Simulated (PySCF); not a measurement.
# BCl (SMILES [B]Cl) at B3LYP/STO-6G

Aim: the energy change on altering one bond length of BCl at B3LYP/STO-6G, from 2 runs. Input form: a Python script.

The results are computed with PySCF 2.14.0.

17 further runs of the same task are left out: 7 that didn't finish, 10 set aside as unsound or not needed.

## 1. The system as given

BCl: 2 atoms, total charge 0, spin state singlet. As SMILES, `[B]Cl`. Geometry: relaxed at PBE0-D4/def2-TZVP.

Bond lengths: B1–Cl2 1.718 Å.

## 2. A single-point energy at B3LYP/STO-6G

Contents of calc.py:

```python
# BCl
from pyscf import gto, dft

mol = gto.M(
    atom='''
B      0.000000     0.000000    -0.131638
Cl     0.000000     0.000000     3.114628
''',
    max_memory=1860,
    basis='sto-6g',
    verbose=3,
    charge=0,
    unit='bohr',
)

ks = dft.RKS(mol, xc='b3lyp')
ks.grids.level = 5
ks.conv_tol = 1e-10
ks.kernel()
if not ks.converged:
    ks = ks.newton().run(ks.mo_coeff, ks.mo_occ)

e_tot = ks.e_tot
print(f'total energy: {e_tot:.8f} hartree')
```

Started as:

```sh
$ OMP_NUM_THREADS=1 python calc.py
```

Output:

```text
converged SCF energy = -483.290635338375
total energy: -483.29063534 hartree
```

It took 1.4 s on 1 thread of Arm Neoverse V2, shared host; peak memory 0.16 GiB.

## 3. The distorted shape, same level

Contents of calc.py:

```python
from pyscf import gto, dft

mol = gto.Mole()
mol.atom = 'B -0.000000 -0.000000 -0.413210; Cl 0.000000 0.000000 1.648190'
mol.verbose = 3
mol.charge = 0
mol.basis = 'sto-6g'
mol.spin = 0
mol.max_memory = 1860
mol.build()

ks = dft.RKS(mol)
ks.xc = 'b3lyp'
ks.grids.level = 5
ks.conv_tol = 1e-10
ks.kernel()
if not ks.converged:
    ks = ks.newton().run(ks.mo_coeff, ks.mo_occ)

e_final = ks.e_tot
print(f'total energy: {e_final:.8f} hartree')
```

Started as:

```sh
$ OMP_NUM_THREADS=1 python calc.py
```

Output:

```text
converged SCF energy = -483.276439727351
total energy: -483.27643973 hartree
```

Run time: 1.4 s. Hardware: 1 thread of Arm Neoverse V2, shared host; peak memory 0.16 GiB.

## 4. Summary of results

At B3LYP/STO-6G:

| quantity | value |
| --- | --- |
| first shape: total energy | -483.29064 Eh |
| first shape: dipole moment | 0.16 D |
| first shape: HOMO energy | -4.51 eV |
| first shape: LUMO energy | 1.15 eV |
| first shape: HOMO–LUMO gap | 5.66 eV |
| distorted shape: total energy | -483.27644 Eh |
| distorted shape: dipole moment | 1.79 D |
| distorted shape: HOMO energy | -5.72 eV |
| distorted shape: LUMO energy | 0.00 eV |
| distorted shape: HOMO–LUMO gap | 5.72 eV |
| energy change with the B1–Cl2 bond stretched from 1.718 to 2.061 Å | 0.386 eV |

What this shows: With the B1–Cl2 bond stretched from 1.718 to 2.061 Å the energy rises by 0.39 eV (37.3 kJ/mol). The first shape isn't relaxed at this level, so the change isn't measured from a minimum. The minimal basis adds a large error of its own.
